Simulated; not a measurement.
C3H7NS (`CNC(C)=S`), relaxed with RKS PBE0-D4/def2-TZVP from a PBE-D4/def2-SVP geometry. The force threshold is 0.005 eV/Å; the program also tests the step.

Charge 0, multiplicity 1.

Start:

```xyz
12

C     0.012    1.116    1.057
N     0.911    0.443    0.142
C     0.596   -0.553   -0.727
C    -0.839   -1.027   -0.699
S     1.741   -1.203   -1.748
H     0.592    1.828    1.673
H    -0.780    1.692    0.529
H    -0.491    0.405    1.747
H     1.888    0.747    0.090
H    -0.980   -1.810   -1.463
H    -1.546   -0.193   -0.899
H    -1.104   -1.444    0.297
```

Question: How much energy does the relaxation release, and in how many steps? (Estimate.)

Answer: the program gave: 5.64 kJ/mol, in 5 steps.

Question: Which bonds change most? (An estimate is asked.)

Answer: Computed: N2–C3 from 1.359 to 1.339 Å; C1–H7 from 1.113 to 1.094 Å; C1–H8 from 1.111 to 1.093 Å; C4–H10 from 1.102 to 1.085 Å.

Question: Give the relaxed structure. (An estimate is asked.)

Answer: The calculation gave: 
```xyz
12

C     0.003    1.100    1.045
N     0.904    0.437    0.135
C     0.593   -0.546   -0.719
C    -0.829   -1.012   -0.688
S     1.720   -1.195   -1.734
H     0.577    1.798    1.654
H    -0.770    1.667    0.517
H    -0.487    0.391    1.717
H     1.863    0.744    0.094
H    -0.976   -1.786   -1.435
H    -1.517   -0.184   -0.886
H    -1.082   -1.414    0.299
```

Wall time of a run on this molecule (12 atoms): PBE0-D4/def2-TZVP relaxation, 23 s. It ran on 4 threads of Arm Neoverse V1. The host was shared with other jobs. The program was a development build.
